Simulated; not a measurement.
The input, for the program:

```yaml
crystal:
  periodic: [false, false, false]
  atoms:
    - {symbol: Si, position_ang: [0.000000, 0.000000, 0.000000]}
    - {symbol: Al, position_ang: [0.000000, 0.000000, 2.902000]}
basis:
  gaussian: {orbitals: cc-pVDZ}
magnetization: {spin_polarized: false, initial_magnetization: 3}
correlation: {method: fci, electrons: outside_noble_gas}
```

```sh
$ dft run in.yaml --threads 1 --pin off --events-out ev --progress --plain --max-ram 2393MiB
```

Output:

```
659 factors; integrals over basis functions are off by at most 1.2e-7 eV
mean field evaluation 1: about -14442.4629 eV, gradient 4.4e0 eV
mean field evaluation 2: about -14442.4991 eV, gradient 4.5e0 eV
mean field evaluation 4: about -14442.8955 eV, gradient 1.5e0 eV
mean field evaluation 8: about -14442.9421 eV, gradient 1.7e-1 eV
mean field evaluation 16: about -14442.9437 eV, gradient 1.6e-6 eV
mean field evaluation 32: about -14437.8961 eV, gradient 5.2e0 eV
mean field -14442.94373891 eV, -530.7683926261 hartree, gradient 4.5e-6 eV, S^2 3.750000; 2 other end points of the search recorded, 0 dependent functions left out
mean field evaluation 64: about -14443.0132 eV, gradient 1.2e-1 eV
10 core orbitals not correlated: weight in the atoms' cores, before any rotation towards them, 1.000 or more for the frozen orbitals, at most 0.000 for the correlated occupied ones
reference -14442.94373891 eV, -530.7683926261 hartree; 5, 2 occupied and 21, 24 virtual orbitals, 659 factors
state -14446.65242692 eV, -530.9046843965 hartree
Total energy: -14446.65242692 eV, -530.9046843965 hartree
```

Ran on 1 thread of Arm Neoverse V1, shared host: 3.3 min wall, 0.8 GiB peak host memory.
